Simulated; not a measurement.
C₂H₆O₃S, SMILES `COC(O)(O)S`. The species carries charge 0 and has multiplicity 1.

Z-matrix (Å, degrees):
```
C
O 1 1.424
H 1 1.089 2 105.7
H 1 1.092 2 111.0 3 -118.9
H 1 1.091 2 111.0 3 119.1
C 2 1.371 1 114.8 3 170.0
O 6 1.373 2 109.2 1 53.2
O 6 1.394 2 113.5 1 -66.5
S 6 1.846 2 107.1 1 176.1
H 7 0.962 6 107.9 2 -177.0
H 8 0.964 6 107.6 2 -61.1
H 9 1.341 6 94.8 2 -46.9
```

**Question.** List the harmonic frequencies (cm⁻¹, unscaled) at PBE0-D4/def2-TZVP. (An estimate is asked.)

**Answer.** The calculation gave: 106, 171, 198, 254, 273, 325, 388, 410, 436, 540, 551, 798, 854, 980, 1055, 1105, 1129, 1175, 1217, 1327, 1365, 1471, 1483, 1505, 2726, 3057, 3134, 3164, 3837, 3858.

**Question.** Is this a minimum?

**Answer.** Yes, all 30 modes are real.

**Question.** Give the ideal-gas thermochemistry at 298.15 K and 1 bar (rigid rotor, harmonic oscillator; point group C1, symmetry number 1).

**Answer.** Zero-point energy 232.6 kJ/mol; H(298) − E = 255.2 kJ/mol; entropy 353.2 J/(mol·K), of which translation 167.5, rotation 113.8, vibration 72.0; G(298) − E = 149.9 kJ/mol.

**Question.** Rotational constants (cm⁻¹)?

**Answer.** 0.1542, 0.07109, 0.06656.

Wall-clock times of runs on this molecule (12 atoms): PBE0-D4/def2-TZVP relaxation, 46 s; PBE0-D4/def2-TZVP vibrational analysis, 5.1 min. They ran on 4 threads of Intel Xeon at 2.8 GHz. The hosts were shared, and the program was a development build.
